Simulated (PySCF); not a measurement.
An unknown shows these calculated signals:

¹H NMR (300 MHz, computed): δ 4.93 (ddd, J = 8.6, 7.6, 1.3 Hz, 2H), 4.76 (tt, J = 7.6, 6.6 Hz, 1H), 4.34 (ddd, J = 8.6, 6.6, 1.3 Hz, 2H), 0.46 (br s, 1H).

¹³C{¹H} NMR (computed): δ 88.0 (CH2), 72.3 (CH).

Computed data (PySCF): spin–spin couplings from B3LYP/pcJ-1 (without the spin–dipole term), σ from GIAO-KT3/pcSseg-2, geometry from PBE0-D3(BJ)/def2-SVP. No solvent, non-relativistic Hamiltonian, one computed conformer, equivalent nuclei averaged.

δ = σ(ref) − σ, references computed at the same level: ¹H (31.35 ppm), ¹³C (181.31 ppm) against TMS.

Problem. Which of these does the molecule contain: an OH group, a heteroaromatic ring, an amide, a CF3 group?

Solution. 
- An OH group: yes (δH 0.46 (br s)).
- A heteroaromatic ring: no.
- An amide: no.
- A CF3 group: no.

The data belong to `InChI=1S/C3H6O2/c4-3-1-5-2-3/h3-4H,1-2H2`; they needn't prove each group on their own.

Carbon signals by region: 2 at 50–100 ppm.

OH/NH shifts are gas-phase values; hydrogen bonding in solution moves them, usually downfield. Multiplet labels drop couplings under 1 Hz and merge nearly equal ones. Couplings among chemically equivalent protons are left out too, so labels in AA′BB′ or AA′XX′ sets are apparent multiplicities. Unscaled 3J(H,H) at this level run about 10 % above measured values. Shifts are as computed, not scaled to solution data. Of 1211 compounds with measured shifts, 218 miss one by over three times the rms of a fit or turn the order of signals round; such compounds aren't used in these exercises. Couplings to exchangeable protons are dropped. 3J across rotatable bonds or in flexible rings reflects this conformer alone.

Wall time of the runs with 11 atoms in the input: B3LYP/pcJ-1 indirect spin-spin coupling, 14 s; KT3/pcSseg-2 NMR shielding, 40 s. They ran on one thread (processor not recorded). Each time covers all that its run computed.
